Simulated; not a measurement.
Born–Oppenheimer molecular dynamics of CH9PSi (12 atoms, charge 0, multiplicity 1). It starts at the highest image of a converged band. Of that band: Beside the main top the profile has a ripple of under 15 meV (maxima at images 4, 8), which may be a very shallow well or noise. A structure lower than the first end lies on the path between it and the top, so the climb from that side starts below the end, which may itself be a saddle point or a shallow side well. Neighbouring images differ by up to 2.9 eV, so the band resolves the path poorly. A vibrational analysis at the climbing image gives one clearly imaginary mode, 1411i cm⁻¹: a first-order saddle point.

All numbers below come from RKS B3LYP-D4/def2-SVP.

```yaml
ensemble: NVE (velocity Verlet)
time_step: 0.5 fs
steps_asked: 200
starting_velocities_drawn_for: 100 K
seed: 4814
```

Frames 5 fs apart, positions in Å.

Velocities at 40 fs (Å/ps):

```
Si 15.81 -2.59 -1.71
C 11.71 -1.54 -3.84
H 18.55 -4.48 -11.02
H 7.64 3.36 -9.30
H 8.79 -2.07 -20.06
H 4.76 -18.28 -16.60
H 36.85 24.48 33.28
H 0.33 -1.43 18.84
P -22.74 2.23 0.91
H -2.57 2.36 -8.10
H -7.83 3.21 -0.95
H 52.19 14.81 79.59
```

```xyz
12
Properties=species:S:1:pos:R:3 time_fs=40 energy_less_start_eV=-1.947 T=1606
Si 0.031 -0.049 0.246
C 0.390 0.093 1.976
H -0.540 0.266 2.534
H 0.680 -0.846 2.426
H 0.994 0.973 2.200
H 1.075 -0.284 -0.782
H -0.576 1.238 -0.216
H -0.964 -1.179 -0.027
P -3.209 0.541 1.206
H -2.884 0.454 -0.151
H -3.346 -0.874 1.320
H -1.737 0.536 1.907
12
Properties=species:S:1:pos:R:3 time_fs=45 energy_less_start_eV=-2.131 T=1748
Si 0.104 -0.063 0.224
C 0.457 0.085 1.974
H -0.479 0.272 2.505
H 0.833 -0.869 2.417
H 1.116 0.957 2.142
H 1.155 -0.380 -0.813
H -0.391 1.338 -0.064
H -0.916 -1.135 0.077
P -3.317 0.553 1.216
H -2.853 0.473 -0.176
H -3.386 -0.870 1.326
H -1.891 0.623 2.081
12
Properties=species:S:1:pos:R:3 time_fs=50 energy_less_start_eV=-2.045 T=1688
Si 0.172 -0.074 0.186
C 0.549 0.067 2.006
H -0.417 0.305 2.499
H 1.056 -0.809 2.422
H 1.276 0.880 2.155
H 1.280 -0.462 -0.733
H -0.228 1.351 -0.013
H -0.891 -1.079 0.128
P -3.421 0.566 1.231
H -2.781 0.522 -0.025
H -3.430 -0.864 1.347
H -2.481 0.724 1.954
12
Properties=species:S:1:pos:R:3 time_fs=55 energy_less_start_eV=-2.459 T=2003
Si 0.241 -0.083 0.150
C 0.659 0.047 2.041
H -0.274 0.307 2.534
H 1.203 -0.808 2.481
H 1.392 0.857 2.194
H 1.423 -0.534 -0.631
H -0.126 1.327 -0.127
H -0.935 -1.052 0.065
P -3.555 0.573 1.229
H -2.637 0.602 0.137
H -3.472 -0.836 1.388
H -2.303 0.941 2.316
12
Properties=species:S:1:pos:R:3 time_fs=60 energy_less_start_eV=-2.423 T=1975
Si 0.310 -0.093 0.128
C 0.784 0.028 2.060
H -0.136 0.274 2.656
H 1.221 -0.873 2.538
H 1.457 0.899 2.210
H 1.546 -0.604 -0.567
H -0.064 1.291 -0.363
H -0.882 -0.957 -0.084
P -3.678 0.587 1.237
H -2.535 0.675 0.294
H -3.475 -0.826 1.449
H -2.481 1.017 2.381
12
Properties=species:S:1:pos:R:3 time_fs=65 energy_less_start_eV=-2.099 T=1729
Si 0.384 -0.102 0.119
C 0.894 0.016 2.066
H 0.045 0.218 2.716
H 1.246 -0.926 2.501
H 1.541 0.885 2.203
H 1.599 -0.660 -0.534
H 0.039 1.188 -0.584
H -0.795 -0.902 -0.252
P -3.783 0.606 1.252
H -2.630 0.721 0.485
H -3.471 -0.772 1.511
H -3.082 0.958 2.182
12
Properties=species:S:1:pos:R:3 time_fs=70 energy_less_start_eV=-2.459 T=2002
Si 0.464 -0.108 0.119
C 0.976 0.007 2.050
H 0.116 0.217 2.739
H 1.408 -0.976 2.366
H 1.734 0.816 2.190
H 1.647 -0.730 -0.539
H 0.205 1.102 -0.700
H -0.729 -0.948 -0.345
P -3.901 0.614 1.250
H -2.672 0.788 0.510
H -3.509 -0.714 1.569
H -3.299 1.167 2.700
12
Properties=species:S:1:pos:R:3 time_fs=75 energy_less_start_eV=-2.136 T=1753
Si 0.547 -0.119 0.122
C 1.042 -0.002 2.017
H 0.227 0.219 2.690
H 1.558 -0.952 2.175
H 1.887 0.680 2.149
H 1.716 -0.814 -0.546
H 0.395 1.129 -0.706
H -0.596 -0.991 -0.272
P -4.014 0.627 1.258
H -2.743 0.898 0.568
H -3.576 -0.695 1.640
H -3.602 1.262 2.858
12
Properties=species:S:1:pos:R:3 time_fs=80 energy_less_start_eV=-2.489 T=2024
Si 0.638 -0.131 0.124
C 1.114 -0.013 1.953
H 0.317 0.198 2.707
H 1.590 -1.016 2.076
H 1.987 0.665 2.088
H 1.768 -0.871 -0.513
H 0.560 1.184 -0.602
H -0.513 -1.028 -0.090
P -4.119 0.644 1.282
H -2.895 1.028 0.749
H -3.666 -0.642 1.698
H -4.004 1.150 2.415
12
Properties=species:S:1:pos:R:3 time_fs=85 energy_less_start_eV=-2.682 T=2174
Si 0.733 -0.142 0.126
C 1.197 -0.029 1.883
H 0.463 0.147 2.665
H 1.518 -1.059 2.095
H 2.004 0.694 2.025
H 1.838 -0.912 -0.499
H 0.655 1.213 -0.464
H -0.519 -1.031 0.090
P -4.233 0.649 1.282
H -2.925 1.208 0.941
H -3.742 -0.593 1.760
H -4.308 1.393 2.676
12
Properties=species:S:1:pos:R:3 time_fs=90 energy_less_start_eV=-2.045 T=1683
Si 0.822 -0.158 0.124
C 1.287 -0.053 1.838
H 0.494 0.178 2.586
H 1.555 -1.081 2.169
H 2.089 0.692 1.994
H 1.914 -0.942 -0.558
H 0.675 1.240 -0.400
H -0.467 -0.912 0.180
P -4.346 0.659 1.283
H -3.039 1.319 1.175
H -3.776 -0.542 1.874
H -4.543 1.520 2.831
12
Properties=species:S:1:pos:R:3 time_fs=95 energy_less_start_eV=-2.670 T=2161
Si 0.907 -0.175 0.112
C 1.385 -0.079 1.845
H 0.500 0.283 2.405
H 1.718 -1.046 2.237
H 2.226 0.610 2.007
H 1.926 -0.927 -0.675
H 0.675 1.213 -0.414
H -0.430 -0.791 0.134
P -4.457 0.681 1.303
H -3.244 1.353 1.381
H -3.839 -0.409 1.991
H -4.734 1.277 2.421
```

Of the whole run (100 fs, mean temperature of the second half 2001 K): The conserved energy stayed within 1.1 meV per atom of its start (net change -0.27 meV per atom), so the integration is sound. The kinetic energy rose, since the run started high on the potential surface and went downhill. It ends in pieces (CH6Si + H3P), so much of that is their flight and rotation, not heat. A run of 0.1 ps of so small a system gives no equilibrium averages. The orbitals stay closed-shell, which can raise the energy where a bond breaks towards radicals; this wasn't checked here.

Time of the run: 4.8 min on 2 threads of Arm Neoverse V2 (shared host), peak memory 0.18 GiB.
